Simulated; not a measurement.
# C4H6ClF: geometry optimisation

Computed with an electronic-structure code. Level: RKS SPW92 (LDA)/def2-SVP.

### 1 The starting structure

SMILES `FC1(Cl)CCC1`, 12 atoms, charge 0, spin multiplicity 1.

Atoms are counted from 1 here; the program's logs count them from 0.

Bond lengths: F1–C2 1.374 Å, C2–Cl3 1.804 Å, C2–C4 1.540 Å, C2–C6 1.540 Å, C4–C5 1.556 Å, C4–H7 1.107 Å, C4–H8 1.106 Å, C5–C6 1.556 Å, C5–H9 1.107 Å, C5–H10 1.107 Å, C6–H11 1.107 Å, C6–H12 1.106 Å. Angles: F1–C2–Cl3 108.1°, F1–C2–C4 111.2°, F1–C2–C6 111.2°, Cl3–C2–C4 117.5°, Cl3–C2–C6 117.5°, C4–C2–C6 90.5°, C2–C4–C5 87.7°, C2–C4–H7 114.6°, C2–C4–H8 111.6°, C5–C4–H7 118.8°, C5–C4–H8 112.9°, H7–C4–H8 109.7°, C4–C5–C6 89.3°, C4–C5–H9 116.5°, C4–C5–H10 112.3°, C6–C5–H9 116.5°, C6–C5–H10 112.3°, H9–C5–H10 108.9° and more.

Coordinates:

```xyz
12
C4H6ClF
F     1.2093   -0.8090    1.4250
C     0.2459   -0.8766    0.4481
Cl   -0.2795   -2.5956    0.2982
C     0.7020   -0.1576   -0.8353
C    -0.0890    1.0890   -0.3444
C    -0.8477    0.1849    0.6693
H     1.7999   -0.0803   -0.9544
H     0.2609   -0.6193   -1.7382
H    -0.7075    1.6099   -1.1000
H     0.5627    1.8288    0.1584
H    -0.9513    0.5280    1.7167
H    -1.8287   -0.1574    0.2906
```

### 2 Relaxation

input.yaml

```yaml
crystal:
  periodic: [false, false, false]
  atoms:
    - { symbol: F, position_ang: [1.209258, -0.808962, 1.425042] }
    - { symbol: C, position_ang: [0.245937, -0.876585, 0.448059] }
    - { symbol: Cl, position_ang: [-0.279461, -2.595621, 0.29816] }
    - { symbol: C, position_ang: [0.701953, -0.157592, -0.835302] }
    - { symbol: C, position_ang: [-0.089038, 1.088984, -0.344441] }
    - { symbol: C, position_ang: [-0.847743, 0.184926, 0.66927] }
    - { symbol: H, position_ang: [1.799888, -0.08025, -0.95441] }
    - { symbol: H, position_ang: [0.260927, -0.619314, -1.738172] }
    - { symbol: H, position_ang: [-0.707457, 1.609856, -1.099966] }
    - { symbol: H, position_ang: [0.562713, 1.828797, 0.158374] }
    - { symbol: H, position_ang: [-0.951341, 0.527969, 1.716743] }
    - { symbol: H, position_ang: [-1.828736, -0.157408, 0.290643] }
basis:
  gaussian: { orbitals: def2-SVP }
hamiltonian:
  xc: lda
output:
  forces: true
relax:
  f_tol: 0.003
  max_steps: 120
```

Command:

```bash
> dft run input.yaml --threads 1 --pin off --max-ram 2560MiB --backend cpu --events-out ev --progress --plain --runs-dir out
```

What time and memory should one allow on 1 thread of Arm Neoverse V2, shared host?

About 27 s, with a peak of 0.15 GiB.
